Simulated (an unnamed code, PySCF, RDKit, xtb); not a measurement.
# Which structure has the formula CH2BNa?, part 2 of 2

Only the formula CH2BNa is given. Aim: find the structure of lowest free energy at 400 K, then its properties.

xtb, the unnamed code and PySCF; isolated molecules. Earlier steps stand in the parts before.

**13. Frequencies after a tight-binding relaxation (GFN2-xTB)**

File start.xyz:

```xyz
5
c284
C      0.347503    -0.764742    -0.756741
B     -0.003211     0.520846    -0.824351
Na    -0.401837    -0.652681     1.476516
H      0.698535    -1.768056    -0.944866
H     -0.338850     1.660133    -0.806909
```

Started as:

```
$ xtb start.xyz --gfn 2 --ohess tight
```

Standard output, shortened:

```text
* xtb version 6.7.1
[...]
          :  # basis functions                  14          :
[...]
          :  # electrons                        10          :
[...]
          :  Hamiltonian                  GFN2-xTB          :
[...]
          :  net charge                          0          :
          :  unpaired electrons                  0          :
[...]
   *** convergence criteria satisfied after 17 iterations ***
[...]
   *** GEOMETRY OPTIMIZATION CONVERGED AFTER 7 ITERATIONS ***
[...]
   *** convergence criteria satisfied after 3 iterations ***
[...]
         ::                     SUMMARY                     ::
         :::::::::::::::::::::::::::::::::::::::::::::::::::::
         :: total energy              -4.512910226513 Eh    ::
         :: gradient norm              0.000106856635 Eh/a0 ::
         :: HOMO-LUMO gap              1.482593910196 eV    ::
         ::.................................................::
         :: SCC energy                -4.610388221116 Eh    ::
         :: -> isotropic ES            0.064167589427 Eh    ::
         :: -> anisotropic ES          0.009260402366 Eh    ::
         :: -> anisotropic XC          0.001843450653 Eh    ::
         :: -> dispersion             -0.001411800828 Eh    ::
         :: repulsion energy           0.097477994602 Eh    ::
         :: add. restraining           0.000000000000 Eh    ::
         :: total charge              -0.000000000000 e     ::
         :::::::::::::::::::::::::::::::::::::::::::::::::::::
[...]
         5        2.0000           -0.2739512              -7.4546 (HOMO)
         6                         -0.2194673              -5.9720 (LUMO)
[...]
     #   Z          covCN         q      C6AA      α(0)
     1   6          2.581    -0.337    37.623    10.029
     2   5          2.628     0.058    20.977     7.740
     3  11          1.527     0.433    71.655    27.395
     4   1          0.927    -0.023     3.484     2.919
     5   1          0.941    -0.131     6.768     4.067
[...]
          | TOTAL ENERGY               -4.512910226503 Eh   |
          | TOTAL ENTHALPY             -4.484054691949 Eh   |
          | TOTAL FREE ENERGY          -4.515837074916 Eh   |
          | GRADIENT NORM               0.000106584528 Eh/α |
[...]
```

**14. Electronic excitations (TD-PBE0/def2-SVPD)**

An in-house driver calls PySCF's response routines at TD-PBE0/def2-SVPD; it has no typed input.

Standard output:

```text
coarse grid: 5040 points
cycle   1  E = -225.9678096081  dE =  9.931e-02  |g| = 5.407e-01  |ddm| = 2.946e+00
cycle   2  E = -225.6018504976  dE =  3.660e-01  |g| = 1.061e+00  |ddm| = 1.881e+00
cycle   3  E = -226.0645420718  dE = -4.627e-01  |g| = 1.050e-01  |ddm| = 1.399e+00
cycle   4  E = -226.0666676142  dE = -2.126e-03  |g| = 8.191e-02  |ddm| = 2.510e-01
cycle   5  E = -226.0689017399  dE = -2.234e-03  |g| = 1.050e-02  |ddm| = 1.049e-01
cycle   6  E = -226.0689423367  dE = -4.060e-05  |g| = 2.246e-03  |ddm| = 2.174e-02
cycle   7  E = -226.0689438898  dE = -1.553e-06  |g| = 3.817e-04  |ddm| = 3.127e-03
final grid: 44480 points
cycle   8  E = -226.0915618906  dE = -1.026e-05  |g| = 2.815e-03  |ddm| = 2.366e-02
cycle   9  E = -226.0915589102  dE =  2.980e-06  |g| = 4.216e-03  |ddm| = 1.021e-02
cycle  10  E = -226.0915645286  dE = -5.618e-06  |g| = 8.433e-04  |ddm| = 5.292e-03
cycle  11  E = -226.0915647612  dE = -2.326e-07  |g| = 7.810e-05  |ddm| = 1.027e-03
cycle  12  E = -226.0915647632  dE = -2.048e-09  |g| = 1.632e-05  |ddm| = 1.204e-04
cycle  13  E = -226.0915647633  dE = -8.481e-11  |g| = 2.734e-06  |ddm| = 2.511e-05
converged SCF energy = -226.0915647633

Static polarisability (au): isotropic 57.275, principal 47.515 54.684 69.627

Singlet excitations
state   eV       nm        f      main configurations
  1   2.5207    491.9   0.01598   H->L 0.99
  2   3.3155    374.0   0.14077   H-1->L 0.95
  3   3.8729    320.1   0.00042   H->L+1 0.91
  4   4.4450    278.9   0.09230   H->L+2 0.83, H-1->L+1 0.11
  5   4.4948    275.8   0.06373   H-1->L+1 0.83, H->L+2 0.11
  6   4.7239    262.5   0.01083   H-1->L+2 0.77, H->L+3 0.19
  7   4.7908    258.8   0.09756   H->L+3 0.71, H-1->L+2 0.21
  8   5.0337    246.3   0.00797   H->L+4 0.78

Triplet excitations (Tamm-Dancoff, eV): 2.4259 2.7075 3.7022
```

The roots found:

| excited state | energy (eV) | strength |
| --- | --- | --- |
| 1 | 2.521 | 0.0160 |
| 2 | 3.316 | 0.1408 |
| 3 | 3.873 | 0.0004 |
| 4 | 4.445 | 0.0923 |
| 5 | 4.495 | 0.0637 |
| 6 | 4.724 | 0.0108 |
| 7 | 4.791 | 0.0976 |
| 8 | 5.034 | 0.0080 |

**15. NMR shieldings (GIAO PBE0/pcSseg-1)**

An in-house driver calls PySCF's response routines at GIAO PBE0/pcSseg-1; it has no typed input.

Standard output:

```text
coarse grid: 5040 points
cycle   1  E = -226.0584784731  dE =  1.182e-01  |g| = 5.636e-01  |ddm| = 1.810e+00
cycle   2  E = -225.6984054357  dE =  3.601e-01  |g| = 1.065e+00  |ddm| = 1.506e+00
cycle   3  E = -226.1572810801  dE = -4.589e-01  |g| = 1.233e-01  |ddm| = 1.204e+00
cycle   4  E = -226.1604717498  dE = -3.191e-03  |g| = 8.824e-02  |ddm| = 1.708e-01
cycle   5  E = -226.1630091836  dE = -2.537e-03  |g| = 1.065e-02  |ddm| = 8.319e-02
cycle   6  E = -226.1630480097  dE = -3.883e-05  |g| = 2.061e-03  |ddm| = 1.415e-02
cycle   7  E = -226.1630491953  dE = -1.186e-06  |g| = 3.822e-04  |ddm| = 1.728e-03
final grid: 44480 points
cycle   8  E = -226.1812813809  dE = -1.192e-05  |g| = 3.828e-03  |ddm| = 1.281e-02
cycle   9  E = -226.1812792402  dE =  2.141e-06  |g| = 4.511e-03  |ddm| = 7.023e-03
cycle  10  E = -226.1812846488  dE = -5.409e-06  |g| = 1.181e-03  |ddm| = 4.203e-03
cycle  11  E = -226.1812850377  dE = -3.888e-07  |g| = 2.098e-04  |ddm| = 9.467e-04
cycle  12  E = -226.1812850517  dE = -1.403e-08  |g| = 5.115e-05  |ddm| = 2.166e-04
cycle  13  E = -226.1812850524  dE = -7.457e-10  |g| = 3.932e-06  |ddm| = 4.188e-05
converged SCF energy = -226.1812850524

GIAO shielding tensors (ppm)
atom      isotropic    diamagn.    paramagn.     s11        s22        s33       span
  0 C      131.372     262.674    -131.302     57.485     61.490    275.140    217.655
  1 B      107.264     203.916     -96.652     49.681     57.314    214.797    165.116
  2 Na     559.334     630.647     -71.313    518.835    536.927    622.240    103.405
  3 H       31.075      31.474      -0.399     24.703     25.911     42.612     17.909
  4 H       30.603      29.877       0.726     26.357     27.318     38.132     11.775
```

Isotropic shieldings (absolute, not shifts):

| atoms | shielding (ppm) |
| --- | --- |
| C1 | 131.4 |
| B2 | 107.3 |
| Na3 | 559.3 |
| H4 | 31.08 |
| H5 | 30.60 |

**16. The cation at the same geometry (PBE0/def2-TZVPD)**

File input.yaml:

```yaml
crystal:
  periodic: [false, false, false]
  atoms:
    - {symbol: C, position_ang: [0.347503, -0.764742, -0.756741]}
    - {symbol: B, position_ang: [-0.003211, 0.520846, -0.824351]}
    - {symbol: Na, position_ang: [-0.401837, -0.652681, 1.476516]}
    - {symbol: H, position_ang: [0.698535, -1.768056, -0.944866]}
    - {symbol: H, position_ang: [-0.338850, 1.660133, -0.806909]}
basis:
  gaussian:
    orbitals: def2-TZVPD
hamiltonian:
  xc: {name: PBE0}
magnetization:
  spin_polarized: true
  initial_magnetization: 1
total_charge: 1
```

Started as:

```
$ dft run input.yaml --threads 1 --pin off --max-ram 2610MiB --events-out events.jsonl --progress --plain --runs-dir runs
```

Standard output:

```text
Warning: RAYON_NUM_THREADS=1 ignored (pool sized by the plan → 1); use --threads N
[... 2 set-up lines as earlier in the session ...]
  parameter a = 0.25
  parameter kappa = 0.804
  parameter beta = 0.06672455060314922
  exchange = (1 - a)*pbe_x(kappa = kappa, mu = beta*pi^2/3) + a*exact_x
  correlation = pbe_c(beta = beta)
771 factors; their error is unknown
mean field evaluation 1: about -6139.5265 eV, gradient 4.3e1 eV
mean field evaluation 2: about -6133.9060 eV, gradient 4.7e1 eV
mean field evaluation 4: about -6148.4537 eV, gradient 3.5e0 eV
mean field evaluation 8: about -6148.5250 eV, gradient 4.6e-2 eV
mean field evaluation 16: about -6148.5450 eV, gradient 6.4e-4 eV
mean field -6148.54502605 eV, -225.9548620737 hartree, gradient 4.5e-6 eV, S^2 0.753594; 1 other end points of the search recorded, 0 dependent functions left out
reference -6148.54505803 eV, -225.9548632491 hartree; 12, 11 occupied and 115, 116 virtual orbitals, 771 factors
Total energy: -6148.54505803 eV, -225.9548632491 hartree
```

Run time: 6.3 s. Hardware: 1 thread of Arm Neoverse V2, shared host.

Difference from the parent: 7.17 eV.

**17. The anion at the same geometry (PBE0/def2-TZVPD)**

input.yaml, as its differences from that of step 16:

```diff
@@ -9,9 +9,6 @@
 basis:
-  gaussian:
-    orbitals: def2-TZVPD
-hamiltonian:
-  xc: {name: PBE0}
-magnetization:
-  spin_polarized: true
-  initial_magnetization: 1
-total_charge: 1
+  gaussian: {orbitals: def2-TZVPD}
+total_charge: -1
+magnetization: {spin_polarized: true, initial_magnetization: 1}
+hamiltonian: {xc: pbe0}
+scf: {lower_state_search: off}
```

Started as:

```
$ dft run input.yaml --threads 1 --pin off --max-ram 2610MiB --events-out events.jsonl --progress --plain --runs-dir runs
```

Standard output, shortened:

```text
Warning: RAYON_NUM_THREADS=1 ignored (pool sized by the plan → 1); use --threads N
[... 2 set-up lines as earlier in the session ...]
[...]
771 factors; their error is unknown
[...]
mean field -6156.32265604 eV, -226.2406847043 hartree, gradient 9.3e-6 eV, S^2 0.750255; 0 other end points of the search recorded, 0 dependent functions left out
reference -6156.32272771 eV, -226.2406873379 hartree; 13, 12 occupied and 114, 115 virtual orbitals, 771 factors
Total energy: -6156.32272771 eV, -226.2406873379 hartree
Checks for a lower state left out: stability, starts, cluster_reference, orbital_swaps, neighbouring_geometries, increment
```

Wall time 2.8 s (1 thread of Arm Neoverse V2, shared host).

Parent less the species with the added electron: 0.61 eV.

**18. The triplet at the same geometry (PBE0/def2-TZVPD)**

File input.yaml:

```yaml
basis:
  gaussian:
    orbitals: def2-TZVPD
crystal:
  periodic: [false, false, false]
  atoms:
    - {symbol: C, position_ang: [0.347503, -0.764742, -0.756741]}
    - {symbol: B, position_ang: [-0.003211, 0.520846, -0.824351]}
    - {symbol: Na, position_ang: [-0.401837, -0.652681, 1.476516]}
    - {symbol: H, position_ang: [0.698535, -1.768056, -0.944866]}
    - {symbol: H, position_ang: [-0.338850, 1.660133, -0.806909]}
magnetization:
  spin_polarized: true
  initial_magnetization: 2
hamiltonian:
  xc: {name: PBE0}
```

Started as:

```
$ dft run input.yaml --threads 1 --pin off --max-ram 2610MiB --events-out events.jsonl --progress --plain --runs-dir runs
```

Standard output, shortened:

```text
Warning: RAYON_NUM_THREADS=1 ignored (pool sized by the plan → 1); use --threads N
[... 7 set-up lines as earlier in the session ...]
771 factors; their error is unknown
mean field evaluation 1: about -6144.9609 eV, gradient 3.4e1 eV
mean field evaluation 2: about -6126.4202 eV, gradient 5.4e1 eV
mean field evaluation 4: about -6152.4435 eV, gradient 5.7e0 eV
mean field evaluation 8: about -6152.8571 eV, gradient 1.9e-1 eV
mean field evaluation 16: about -6152.8797 eV, gradient 3.3e-3 eV
mean field evaluation 32: about -6150.8492 eV, gradient 8.6e0 eV
mean field evaluation 64: about -6152.3100 eV, gradient 4.1e0 eV
mean field -6152.87967457 eV, -226.1141574688 hartree, gradient 6.3e-6 eV, S^2 2.004691; 9 other end points of the search recorded, 0 dependent functions left out
reference -6152.87972518 eV, -226.1141593286 hartree; 13, 11 occupied and 114, 116 virtual orbitals, 771 factors
Total energy: -6152.87972518 eV, -226.1141593286 hartree
```

Wall time 21 s (1 thread of Arm Neoverse V2, shared host).

It lies 2.84 eV above the singlet.

**19. Stability of the closed-shell solution (PBE0/def2-SVP)**

File input.py:

```python
from pyscf import gto, dft

mol = gto.Mole()
mol.atom = [
    ('C', (0.347503, -0.764742, -0.756741)),
    ('B', (-0.003211, 0.520846, -0.824351)),
    ('Na', (-0.401837, -0.652681, 1.476516)),
    ('H', (0.698535, -1.768056, -0.944866)),
    ('H', (-0.338850, 1.660133, -0.806909)),
]
mol.max_memory = 1860
mol.verbose = 3
mol.charge = 0
mol.basis = 'def2-svp'
mol.build()

mf = dft.RKS(mol)
mf.xc = 'pbe0'
mf = mf.density_fit(auxbasis='def2-universal-jkfit')
mf.max_cycle = 100
mf.grids.level = 3
mf.kernel()
if not mf.converged:
    mf = mf.newton().run(mf.mo_coeff, mf.mo_occ)

energy = mf.e_tot
print('Final energy', energy)
mo_i, mo_e, stable_i, stable_e = mf.stability(internal=True, external=True, return_status=True)
print('stable: internal', stable_i, 'external', stable_e)
```

Started as:

```
$ OMP_NUM_THREADS=1 python input.py
```

Standard output:

```text
converged SCF energy = -226.085770194783
Final energy -226.08577019478292
<class 'pyscf.df.df_jk.DFRKS'> wavefunction is stable in the internal stability analysis
<class 'pyscf.df.df_jk.DFRKS'> wavefunction is stable in the real -> complex stability analysis
<class 'pyscf.df.df_jk.DFRKS'> wavefunction is stable in the RHF/RKS -> UHF/UKS stability analysis
stable: internal True external True
```

**20. Outcome**

What follows sums up all 2 parts.

| quantity | value |
| --- | --- |
| lowest structure found | [BH]1[CH][Na]1 ‡, singlet, Cs |
| next finalist | C=[B][Na], singlet, 17.7 kcal/mol higher in G |
| share at equilibrium, among the finalists | 100.0 % |
| funnel | 19 starts, 4 minima at GFN2-xTB, 6 screening runs, 3 relaxed, 2 ranked |
| harmonic wavenumbers, lowest and highest (PBE0-D3(BJ)/pcseg-1) | 198 and 3373 cm⁻¹ |
| rotational constants, same geometry | 1.048, 0.2433, 0.1974 cm⁻¹ |
| dipole moment (PBE0/def2-TZVPD) | 7.61 D |
| HOMO energy (PBE0/def2-TZVPD) | -5.12 eV |
| LUMO energy (PBE0/def2-TZVPD) | -1.54 eV |
| HOMO–LUMO gap (PBE0/def2-TZVPD) | 3.58 eV |
| lowest excitation (TD-PBE0/def2-SVPD) | 2.52 eV (f = 0.016) |
| strongest of the states computed, same level | 3.32 eV (f = 0.141) |
| lowest triplet excitation, same level, Tamm-Dancoff | 2.43 eV |
| vertical ionisation energy | 7.17 eV |
| vertical electron affinity | 0.61 eV |
| vertical triplet less singlet | +2.84 eV |

What this shows: The search ends on `[BH]1[CH][Na]1` ‡. The margin of 17.7 kcal/mol over the next finalist is beyond the usual error of the last level; it says nothing of structures that weren't ranked. GFN2-xTB, HF/STO-3G, r2SCAN-D4/def2-SVP, PBE0-D3(BJ)/pcseg-1, HF/def2-TZVPP and MP2/def2-TZVPP already put its bonding pattern lowest among the structures in one piece. Lowest found is not proven lowest: the search is finite, and each finalist counts with one conformer. Bonds to the alkali or alkaline-earth atom are largely ionic, and its place along soft bends is ill-defined. The lowest isomer need not be the one that is made and kept in a bottle, which depends on barriers.

‡ marks the bonded skeleton alone, with all bonds drawn single: no Lewis structure was assigned that passes a check against the bond lengths.
